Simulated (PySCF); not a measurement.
# CHClO (formyl chloride) at 6 levels

Wanted: a comparison of 6 runs (B2PLYP/STO-3G, M06-2X/STO-3G, PBE/STO-3G, PBE0/STO-3G, MP2/STO-3G, CCSDT(Q)/STO-3G) of CHClO (formyl chloride). Input form: a Python script.

The results are computed with PySCF 2.14.0.

2 further runs of the same task are left out: 2 set aside as unsound or not needed.

## (1) The system as given

CHClO has 4 atoms, charge 0, and is taken as a singlet. As SMILES, `O=CCl`. Geometry: relaxed at GFN2-xTB.

Bond lengths: O1–C2 1.180 Å, C2–Cl3 1.737 Å, C2–H4 1.096 Å. Angles: O1–C2–Cl3 123.2°, O1–C2–H4 126.3°, Cl3–C2–H4 110.5°.

## (2) The energy at B2PLYP/STO-3G (run 1)

Contents of calc.py:

```python
from pyscf import gto, dft, mp

mol = gto.M(
    atom='''
O     -1.745124     0.466800     1.644950
C     -0.301241     0.143392    -0.023508
Cl     2.625812    -1.286374     0.384446
H     -0.579447     0.676201    -2.005906
''',
    basis='sto-3g',
    unit='bohr',
    charge=0,
    max_memory=1860,
    spin=0,
    verbose=3,
)

myscf = dft.RKS(mol, xc='0.53*HF + 0.47*B88, 0.73*LYP')
myscf.conv_tol = 1e-10
myscf.grids.level = 5
myscf.kernel()
if not myscf.converged:
    myscf = myscf.newton().run(myscf.mo_coeff, myscf.mo_occ)

pt = mp.MP2(myscf, frozen=7).run()
etot = myscf.e_tot + 0.27 * pt.e_corr
print('PT2 part  %.8f' % (0.27 * pt.e_corr))
print('E(%s) = %.9f' % ('B2PLYP', etot))
```

On the command line:

```bash
OMP_NUM_THREADS=1 python calc.py
```

Log:

```text
converged SCF energy = -567.202723215082
E(RMP2) = -567.376135641792  E_corr = -0.173412426710164
E(SCS-RMP2) = -567.378343826486  E_corr = -0.175620611404748
PT2 part  -0.04682136
E(B2PLYP) = -567.249544570
```

Run time: 2.6 s. Hardware: 1 thread of Arm Neoverse V1, shared host; peak memory 0.2 GiB.

## (3) The energy at M06-2X/STO-3G (run 2)

Contents of calc.py:

```python
from pyscf import gto, dft

molecule = gto.M(
    atom=[
    ('O', (-0.923480, 0.247020, 0.870470)),
    ('C', (-0.159410, 0.075880, -0.012440)),
    ('Cl', (1.389520, -0.680720, 0.203440)),
    ('H', (-0.306630, 0.357830, -1.061480)),
],
    verbose=4,
    max_memory=1860,
    charge=0,
    basis='sto-3g',
)

mf = dft.RKS(molecule, xc='m06-2x')
mf.conv_tol = 1e-10
mf.grids.level = 5
mf.kernel()
if not mf.converged:
    mf = mf.newton().run(mf.mo_coeff, mf.mo_occ)

etot = mf.e_tot
print('E(%s) = %.9f' % ('M06-2X', etot))
```

On the command line:

```bash
OMP_NUM_THREADS=1 python calc.py
```

Log:

```text
PySCF version 2.14.0

[... 71 lines left out ...]
converged SCF energy = -567.585415481844
E(M06-2X) = -567.585415482
```

Wall time 3.6 s (1 thread of Arm Neoverse V1, shared host); peak memory 0.2 GiB.

Runs 3 to 4 aren't shown in full; the table further down has their settings and results.

## (4) The energy at MP2/STO-3G (run 5)

Contents of calc.py:

```python
# formyl chloride
from pyscf import gto, mp

mol = gto.M(
    atom=[
    ('O', (-0.923480, 0.247020, 0.870470)),
    ('C', (-0.159410, 0.075880, -0.012440)),
    ('Cl', (1.389520, -0.680720, 0.203440)),
    ('H', (-0.306630, 0.357830, -1.061480)),
],
    max_memory=1860,
    verbose=3,
    charge=0,
    basis='sto-3g',
)

mf = mol.RHF()
mf.conv_tol = 1e-10
mf.kernel()
if not mf.converged:
    mf = mf.newton().run(mf.mo_coeff, mf.mo_occ)

pt = mp.MP2(mf, frozen=7).run()
e_final = pt.e_tot
print('E(%s) = %.9f' % ('MP2', e_final))
```

On the command line:

```bash
OMP_NUM_THREADS=1 python calc.py
```

Log:

```text
converged SCF energy = -566.368328824598
E(RMP2) = -566.495116732249  E_corr = -0.126787907651164
E(SCS-RMP2) = -566.497802190365  E_corr = -0.129473365767301
E(MP2) = -566.495116732
```

It took 0.72 s on 1 thread of Arm Neoverse V1, shared host; peak memory 0.12 GiB.

## (5) The energy at CCSDT(Q)/STO-3G (run 6)

Contents of start.xyz:

```xyz
4

O     -0.923480     0.247020     0.870470
C     -0.159410     0.075880    -0.012440
Cl     1.389520    -0.680720     0.203440
H     -0.306630     0.357830    -1.061480
```

Contents of calc.py:

```python
# formyl chloride
from pyscf import gto, cc

system = gto.M(
    atom='start.xyz',
    spin=0,
    max_memory=1860,
    basis='sto-3g',
    charge=0,
    verbose=4,
)

calc0 = system.RHF()
calc0.conv_tol = 1e-10
calc0.kernel()
if not calc0.converged:
    calc0 = calc0.newton().run(calc0.mo_coeff, calc0.mo_occ)

mycc = cc.CCSDT(calc0, frozen=7)
mycc.kernel()
e_bracket, e_q = mycc.ccsdt_q()
e_final = mycc.e_tot + e_q
print('E = %.10f Eh' % e_final)
```

On the command line:

```bash
OMP_NUM_THREADS=1 python calc.py
```

Log:

```text
PySCF version 2.14.0

[... 58 lines left out ...]
converged SCF energy = -566.368328824598
[... 16 lines left out ...]
WARN: A large `blksize` is being used, which may cause large memory consumption
[... 12 lines left out ...]
Init t2, MP2 energy = -566.495116731849  E_corr(MP2) -0.126787907252
[... 15 lines left out ...]
RCCSDT converged
[... 5 lines left out ...]
E = -566.5195278050 Eh
```

Run time: 2.9 s. Hardware: 1 thread of Arm Neoverse V1, shared host; peak memory 0.12 GiB.

## (6) All runs side by side

```
run            level  frozen core orbitals  integration grid  energy (Eh)  dipole moment (D) of the reference  HOMO energy (eV)  LUMO energy (eV)  wall time
  1    B2PLYP/STO-3G                     7                 5  -567.249545                                1.71             -8.04              3.27      2.6 s
  2    M06-2X/STO-3G                     –                 5  -567.585415                                1.71             -8.08              2.72      3.6 s
  3       PBE/STO-3G                     –                 5  -567.248218                                1.54             -4.76              0.08      2.8 s
  4      PBE0/STO-3G                     –                 5  -567.328360                                1.66             -6.50              1.31      2.6 s
  5       MP2/STO-3G                     7                 –  -566.495117                                1.82            -10.62              6.66     0.72 s
  6  CCSDT(Q)/STO-3G                     7                 –  -566.519528                                1.82            -10.62              6.66      2.9 s
```

## (7) Outcome

| quantity | value |
| --- | --- |
| run 6: total energy | -566.51953 Eh |
| run 6: dipole moment (Hartree–Fock density) | 1.82 D |
| run 6: HOMO energy (Hartree–Fock orbitals) | -10.62 eV |
| run 6: LUMO energy (Hartree–Fock orbitals) | 6.66 eV |
| run 6: HOMO–LUMO gap (Hartree–Fock orbitals) | 17.28 eV |
| run 6: correlation energy (7 core orbitals frozen) | -151.2 mEh |
| run 6: T1 diagnostic | 0.012 |

What this shows: Over runs 1, 2, 3, 4 the dipole moment (its size) runs from 1.54 D (PBE/STO-3G) to 1.71 D (B2PLYP/STO-3G). A double hybrid's value is that of its SCF part. Over runs 1, 2, 3, 4 the HOMO–LUMO gap runs from 4.84 eV (PBE/STO-3G) to 11.31 eV (B2PLYP/STO-3G). Totals of different functionals can't be ranked against each other. In runs 1, 2, 3, 4, 5, 6 the basis is minimal, so the values are rough. All runs together took 15 s, the longest 3.6 s.
